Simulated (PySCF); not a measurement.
# Multinuclear NMR of C3H7NO2

Mapped SMILES: `[CH3:1][CH:2]([CH3:3])[N+:4](=[O:5])[O-:6]`; H(Xn) means a hydrogen on atom n.

Relativity neglected, one conformer, no solvent, equivalent nuclei averaged. B3LYP/pcJ-1 coupling constants (spin–dipole term only in couplings to heteroatoms); GIAO PBE0/pcSseg-1 shieldings; GFN2-xTB structure; PySCF.

Question: What are the ¹⁵N shifts?

Answer: 
```tsv
atoms	environment	σ (ppm)	δ (ppm)
N4	nitrogen bonded to C, 2 O	-158.5	-2.0
```

Shieldings were converted by a linear fit to measured shifts: ¹⁵N (scatter 6.3 ppm rms vs CH3NO2, solution or neat liquid). Occasional misses reach two or three times the rms, and more in compound classes unlike the fitted ones. Couplings are scaled by factors fitted to measured values: ²J(H,H) × 0.95 (rms 1.3 Hz), ³J(H,H) × 0.92 (rms 0.5 Hz); all others are unscaled and can be 10–30 % off.

Couplings (the largest are listed; each averaged over equivalent pairs): ¹J(N4,O5) = -43.9 Hz, ¹J(C2,N4) = -10.1 Hz, ³J(N4,H(C1)) = -2.9 Hz. Signs are for ¹⁵N, whose magnetogyric ratio is negative.

On a 600 MHz spectrometer ¹⁵N resonates near 60.8 MHz, so 1 ppm is 60.8 Hz.

Question: What are the ¹⁷O shifts?

Answer: 
```
atoms         environment  σ (ppm)  δ (ppm)
O5/O6  oxygen bonded to N   -320.5    558.6
```

Shieldings were converted by a linear fit to measured shifts: ¹⁷O: δ = 266.70 − 0.911σ (rms 10.7 ppm, 155 shifts, 12.2 ppm with the 3 outliers that the fit left out vs liquid water, solution or neat liquid). A few per cent of atoms miss by over 2 rms, more outside the fitted compound classes. Couplings are scaled by factors fitted to measured values: ²J(H,H) × 0.95 (rms 1.3 Hz), ³J(H,H) × 0.92 (rms 0.5 Hz); all others are unscaled and can be 10–30 % off.

Couplings (the largest are listed; each averaged over equivalent pairs; quadrupolar broadening usually hides them): ¹J(N4,O5) = -43.9 Hz, ²J(C2,O5) = -2.2 Hz.

On a 400 MHz spectrometer ¹⁷O resonates near 54.2 MHz, so 1 ppm is 54.2 Hz.

Wall times with 13 atoms in the input: PBE0/pcSseg-1 NMR shielding, 14 s; B3LYP/pcJ-1 indirect spin-spin coupling, 39 s. They ran on one thread (processor not recorded). The times give a sense of scale, and aren't a controlled comparison.
